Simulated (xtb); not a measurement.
# C3H5NS (SMILES C=C=C(N)S) at GFN2-xTB

Aim: a geometry optimisation of C3H5NS. 

The results are computed with xtb 6.7.1.

7 further runs of the same task are left out: 7 set aside as unsound or not needed.

## 1. The structure to begin with

C3H5NS has 10 atoms, charge 0, and is taken as a singlet. As SMILES, `C=C=C(N)S`. Geometry: relaxed at GFN2-xTB. This is one conformer, not always the lowest. The run starts from this shape.

Bond lengths: C1–C2 1.298 Å, C2–C3 1.303 Å, C3–N4 1.392 Å, C3–S5 1.801 Å, C1–H6 1.081 Å, C1–H7 1.081 Å, N4–H8 1.010 Å, N4–H9 1.010 Å, S5–H10 1.329 Å. Some angles: C1–C2–C3 177.9°, C2–C3–N4 127.0°, C2–C3–S5 120.2°, N4–C3–S5 112.7°, C2–C1–H6 122.0°, C2–C1–H7 122.0°, C3–N4–H8 113.8°, C3–N4–H9 113.8°, C3–S5–H10 95.6°, H6–C1–H7 116.0°.

## 2. A structure relaxation at GFN2-xTB

The input, xtb.inp:

```
$chrg 0
$spin 0
$end
```

The input, struc.xyz:

```xyz
10

C     -1.18771000     1.29168000    -0.84291000
C     -0.40419000     0.44059000    -0.25490000
C      0.41970000    -0.39351000     0.31371000
N      0.12465000    -1.30726000     1.32115000
S      2.17071000    -0.36647000    -0.10819000
H     -1.39788000     2.26446000    -0.42049000
H     -1.68155000     1.06459000    -1.77788000
H     -0.85555000    -1.54271000     1.38321000
H      0.72362000    -2.12088000     1.32232000
H      2.08820000     0.66951000    -0.93602000
```

Command:

```
$ xtb -o vtight --gfn 2 --input xtb.inp --parallel 1 -- struc.xyz > xtb.out
```

The log of the run:

```text
* xtb version 6.7.1
   ID    Z sym.   atoms
    1    6 C      1-3
    2    7 N      4
    3   16 S      5
    4    1 H      6-10

           -------------------------------------------------
          |                Calculation Setup                |
           -------------------------------------------------

          program call               : xtb -o vtight --gfn 2 --input xtb.inp --parallel 1 -- struc.xyz
          coordinate file            : struc.xyz
          omp threads                :                     1

           -------------------------------------------------
          |                 G F N 2 - x T B                 |
           -------------------------------------------------

      * Hamiltonian:
        H0-scaling (s, p, d)           1.850000    2.230000    2.230000
        zeta-weighting                 0.500000
      * Dispersion:
        s8                             2.700000
        a1                             0.520000
        a2                             5.000000
        s9                             5.000000
      * Repulsion:
        kExp                           1.500000    1.000000
        rExp                           1.000000
      * Coulomb:
        alpha                          2.000000
        third order                    shell-resolved
        anisotropic                    true
        a3                             3.000000
        a5                             4.000000
        cn-shift                       1.200000
        cn-exp                         4.000000
        max-rad                        5.000000

          ...................................................
          :                      SETUP                      :
          :.................................................:
          :  # basis functions                  31          :
          :  # atomic orbitals                  30          :
          :  # shells                           16          :
          :  # electrons                        28          :
          :  max. iterations                   250          :
          :  Hamiltonian                  GFN2-xTB          :
          :  restarted?                      false          :
          :  GBSA solvation                  false          :
          :  PC potential                    false          :
          :  electronic temp.          300.0000000     K    :
          :  accuracy                    1.0000000          :
          :  -> integral cutoff          0.2500000E+02      :
          :  -> integral neglect         0.1000000E-07      :
          :  -> SCF convergence          0.1000000E-05 Eh   :
          :  -> wf. convergence          0.1000000E-03 e    :
          :  Broyden damping             0.4000000          :
          :  net charge                          0          :
          :  unpaired electrons                  0          :
          ...................................................

 iter      E             dE          RMSdq      gap      omega  full diag
   1    -15.2576881 -0.152577E+02  0.499E+00    2.95       0.0  T
   2    -15.2767430 -0.190549E-01  0.291E+00    3.38       1.0  T
   3    -15.2702791  0.646388E-02  0.122E+00    3.29       1.0  T
[... 7 lines of this table left out ...]
  11    -15.2798369 -0.139277E-08  0.254E-04    3.26     124.6  T

   *** convergence criteria satisfied after 11 iterations ***

         #    Occupation            Energy/Eh            Energy/eV
      -------------------------------------------------------------
         1        2.0000           -0.7155043             -19.4699
       ...           ...                  ...                  ...
         8        2.0000           -0.4974626             -13.5366
         9        2.0000           -0.4872665             -13.2592
        10        2.0000           -0.4690958             -12.7647
[... 8 lines of this table left out ...]
        19                         -0.0134883              -0.3670
       ...                                ...                  ...
        30                          1.0801645              29.3928
      -------------------------------------------------------------
                  HL-Gap            0.1199860 Eh            3.2650 eV
             Fermi-level           -0.2894449 Eh           -7.8762 eV

 SCC (total)                   0 d,  0 h,  0 min,  0.008 sec
 SCC setup                      ...        0 min,  0.000 sec (  1.195%)
 Dispersion                     ...        0 min,  0.000 sec (  0.636%)
 classical contributions        ...        0 min,  0.000 sec (  0.217%)
 integral evaluation            ...        0 min,  0.001 sec ( 13.380%)
 iterations                     ...        0 min,  0.004 sec ( 53.380%)
 molecular gradient             ...        0 min,  0.002 sec ( 29.267%)
 printout                       ...        0 min,  0.000 sec (  1.723%)

[... 3 lines left out ...]
         :: total energy             -15.051693116573 Eh    ::
[... 39 lines left out ...]
          :   energy convergence         0.1000000E-06 Eh   :
          :   grad. convergence          0.2000000E-03 Eh/α :
[... 26 lines left out ...]
 * total energy  :   -15.0516931 Eh     change       -0.4040679E-10 Eh
[... 16 lines left out ...]
 * total energy  :   -15.0516974 Eh     change       -0.4295119E-05 Eh
[... 18 lines left out ...]
 * total energy  :   -15.0516728 Eh     change        0.2462356E-04 Eh
[... 17 lines left out ...]
 * total energy  :   -15.0516959 Eh     change       -0.2314417E-04 Eh
[... 17 lines left out ...]
 * total energy  :   -15.0516982 Eh     change       -0.2292667E-05 Eh
[... 16 lines left out ...]
 * total energy  :   -15.0516990 Eh     change       -0.7549948E-06 Eh
[... 15 lines left out ...]
 * total energy  :   -15.0516990 Eh     change       -0.3461459E-07 Eh
[... 4 lines left out ...]
   *** GEOMETRY OPTIMIZATION CONVERGED AFTER 7 ITERATIONS ***
[... 2 lines left out ...]
 total energy gain   :        -0.0000059 Eh       -0.0037 kcal/mol
[... 15 lines left out ...]
 final structure:
[... 33 lines left out ...]
          |                Final Singlepoint                |
[... 18 lines left out ...]
          :  -> SCF convergence          0.1000000E-05 Eh   :
          :  -> wf. convergence          0.1000000E-03 e    :
[... 10 lines left out ...]
   *** convergence criteria satisfied after 3 iterations ***
[... 16 lines left out ...]
 SCC (total)                   0 d,  0 h,  0 min,  0.005 sec
 SCC setup                      ...        0 min,  0.000 sec (  1.281%)
 Dispersion                     ...        0 min,  0.000 sec (  0.732%)
 classical contributions        ...        0 min,  0.000 sec (  0.246%)
 integral evaluation            ...        0 min,  0.001 sec ( 19.269%)
 iterations                     ...        0 min,  0.002 sec ( 31.931%)
 molecular gradient             ...        0 min,  0.002 sec ( 43.864%)
 printout                       ...        0 min,  0.000 sec (  2.432%)

         :::::::::::::::::::::::::::::::::::::::::::::::::::::
         ::                     SUMMARY                     ::
         :::::::::::::::::::::::::::::::::::::::::::::::::::::
         :: total energy             -15.051699014693 Eh    ::
         :: gradient norm              0.000047184468 Eh/a0 ::
         :: HOMO-LUMO gap              3.268769182032 eV    ::
         ::.................................................::
         :: SCC energy               -15.279911590590 Eh    ::
         :: -> isotropic ES            0.012417778976 Eh    ::
         :: -> anisotropic ES          0.003005754704 Eh    ::
         :: -> anisotropic XC          0.012387269122 Eh    ::
         :: -> dispersion             -0.005956999646 Eh    ::
         :: repulsion energy           0.228212575896 Eh    ::
         :: add. restraining           0.000000000000 Eh    ::
         :: total charge               0.000000000000 e     ::
         :::::::::::::::::::::::::::::::::::::::::::::::::::::

           -------------------------------------------------
          |                Property Printout                |
           -------------------------------------------------

    * Orbital Energies and Occupations

         #    Occupation            Energy/Eh            Energy/eV
      -------------------------------------------------------------
         1        2.0000           -0.7156124             -19.4728
         2        2.0000           -0.6457021             -17.5704
         3        2.0000           -0.6192039             -16.8494
[... 21 lines of this table left out ...]
        25                          0.2213071               6.0221
       ...                                ...                  ...
        30                          1.0799846              29.3879
      -------------------------------------------------------------
                  HL-Gap            0.1201251 Eh            3.2688 eV
             Fermi-level           -0.2894114 Eh           -7.8753 eV

     #   Z          covCN         q      C6AA      α(0)
     1   6 C        2.832    -0.081    30.005     8.976
     2   6 C        2.027    -0.076    33.066     9.287
     3   6 C        2.862     0.110    25.564     8.288
[... 6 lines of this table left out ...]
    10   1 H        0.923     0.165     1.298     1.782

 Mol. C6AA /au·bohr⁶  :       1624.019525
 Mol. C8AA /au·bohr⁸  :      48739.092018
 Mol. α(0) /au        :         65.252855

Wiberg/Mayer (AO) data.
largest (>0.10) Wiberg bond orders for each atom

 ---------------------------------------------------------------------------
     #   Z sym  total        # sym  WBO       # sym  WBO       # sym  WBO
 ---------------------------------------------------------------------------
     1   6 C    3.991 --     2 C    1.977     7 H    0.951     6 H    0.949
     2   6 C    3.966 --     1 C    1.977     3 C    1.785     4 N    0.113
     3   6 C    3.942 --     2 C    1.785     4 N    1.104     5 S    0.968
     4   7 N    3.189 --     3 C    1.104     8 H    0.954     9 H    0.951
                             2 C    0.113
     5  16 S    2.114 --     3 C    0.968    10 H    0.961
     6   1 H    0.998 --     1 C    0.949
     7   1 H    0.998 --     1 C    0.951
     8   1 H    0.975 --     4 N    0.954
     9   1 H    0.972 --     4 N    0.951
    10   1 H    0.973 --     5 S    0.961
 ---------------------------------------------------------------------------

Topologies differ in total number of bonds
Writing topology from bond orders to xtbtopo.mol

molecular dipole:
                 x           y           z       tot (Debye)
 q only:       -0.417      -0.110      -0.064
   full:       -0.691      -0.126      -0.276       1.918
molecular quadrupole (traceless):
                xx          xy          yy          xz          yz          zz
 q only:       -2.713       1.716       2.702      -1.328      -2.578       0.011
  q+dip:       -4.368       1.372       5.489      -0.521      -3.490      -1.121
   full:       -3.896       2.450       5.098      -1.691      -3.665      -1.201

           -------------------------------------------------
          |                Geometry Summary                 |
           -------------------------------------------------

      molecular mass/u    :       87.1434021
   center of mass at/Å    :        0.6436098      -0.1575298       0.0591375
  moments of inertia/u·Å² :        0.8108811E+02   0.1744547E+03   0.2516445E+03
rotational constants/cm⁻¹ :        0.2078928E+00   0.9663042E-01   0.6698987E-01

 * 8 selected distances

     #   Z          #   Z                                           value/Å
     1   6 C        2   6 C                                       1.2976392
     2   6 C        3   6 C                                       1.3031229
     3   6 C        4   7 N                                       1.3917407 (max)
     1   6 C        6   1 H                                       1.0815784
     1   6 C        7   1 H                                       1.0814383
     4   7 N        8   1 H                                       1.0097143 (min)
     4   7 N        9   1 H                                       1.0101253
     5  16 S       10   1 H                                       1.3286686

 * 5 distinct bonds (by element types)

   Z      Z             #   av. dist./Å        max./Å        min./Å
   1 H    6 C           2     1.0815083     1.0815784     1.0814383
   6 C    6 C           2     1.3003811     1.3031229     1.2976392
   1 H    7 N           2     1.0099198     1.0101253     1.0097143
   6 C    7 N           1     1.3917407     1.3917407     1.3917407
   1 H   16 S           1     1.3286686     1.3286686     1.3286686

optimized geometry written to: xtbopt.xyz

           -------------------------------------------------
          | TOTAL ENERGY              -15.051699014693 Eh   |
          | GRADIENT NORM               0.000047184468 Eh/α |
          | HOMO-LUMO GAP               3.268769182032 eV   |
           -------------------------------------------------

------------------------------------------------------------------------
------------------------------------------------------------------------
 total:
 * wall-time:     0 d,  0 h,  0 min,  0.074 sec
 *  cpu-time:     0 d,  0 h,  0 min,  0.072 sec
 * ratio c/w:     0.970 speedup
 SCF:
 * wall-time:     0 d,  0 h,  0 min,  0.008 sec
 *  cpu-time:     0 d,  0 h,  0 min,  0.008 sec
 * ratio c/w:     0.971 speedup
 ANC optimizer:
 * wall-time:     0 d,  0 h,  0 min,  0.053 sec
 *  cpu-time:     0 d,  0 h,  0 min,  0.051 sec
 * ratio c/w:     0.970 speedup
```

Standard error:

```text
normal termination of xtb
```

It also wrote xtbopt.xyz:

```text
10
 energy: -15.051699014693 gnorm: 0.000047184468 xtb: 6.7.1
C           -1.18884136815329        1.29062610771930       -0.84429918767655
C           -0.40694121894964        0.43249580263864       -0.26454765151643
C            0.41992029473221       -0.39228409812585        0.31352417361990
N            0.12458137050772       -1.30512860352490        1.32170645592077
S            2.17036545023489       -0.36724786819474       -0.10549469800392
H           -1.39495452840159        2.26139352161561       -0.41425307511088
H           -1.68708592820021        1.07191659311516       -1.77887234937214
H           -0.85483334200341       -1.54307518607830        1.38213042692777
H            0.72546895103865       -2.11708939107498        1.32428427823594
H            2.09232031919467        0.66839312191005       -0.93417837302446
```

It took 0.1 s on 1 thread of Intel Xeon at 2.50GHz (Skylake/Cascade Lake), shared host.

Step by step:

```tsv
step	energy from the first frame kept (eV)
0	0.0000
1	-0.0001
2	0.0006
3	-0.0001
4	-0.0001
5	-0.0002
6	-0.0002
```

After the run. Bond lengths: C1–C2 1.298 Å, C2–C3 1.303 Å, C3–N4 1.392 Å, C3–S5 1.800 Å, C1–H6 1.082 Å, C1–H7 1.081 Å, N4–H8 1.010 Å, N4–H9 1.010 Å, S5–H10 1.329 Å. Some angles: C1–C2–C3 177.5°, C2–C3–N4 127.0°, C2–C3–S5 120.3°, N4–C3–S5 112.6°, C2–C1–H6 122.1°, C2–C1–H7 122.0°, C3–N4–H8 113.8°, C3–N4–H9 113.8°, C3–S5–H10 95.7°, H6–C1–H7 115.9°.

## 3. Outcome

Level: GFN2-xTB.

| quantity | value |
| --- | --- |
| total energy at the end | -15.05170 Eh |
| dipole moment | 1.92 D |
| HOMO energy | -9.51 eV |
| LUMO energy | -6.24 eV |
| HOMO–LUMO gap | 3.27 eV |
| dispersion energy | -15.64 kJ/mol |
| mean polarisability (D4 model) | 65.3 bohr³ |

In words: At the final geometry: Bond lengths: C1–C2 1.298 Å, C2–C3 1.303 Å, C3–N4 1.392 Å, C3–S5 1.800 Å, C1–H6 1.082 Å, C1–H7 1.081 Å, N4–H8 1.010 Å, N4–H9 1.010 Å, S5–H10 1.329 Å. Some angles: C1–C2–C3 177.5°, C2–C3–N4 127.0°, C2–C3–S5 120.3°, N4–C3–S5 112.6°, C2–C1–H6 122.1°, C2–C1–H7 122.0°, C3–N4–H8 113.8°, C3–N4–H9 113.8°, C3–S5–H10 95.7°, H6–C1–H7 115.9°. The optimisation took 7 steps and changed the energy by -0.000 eV.
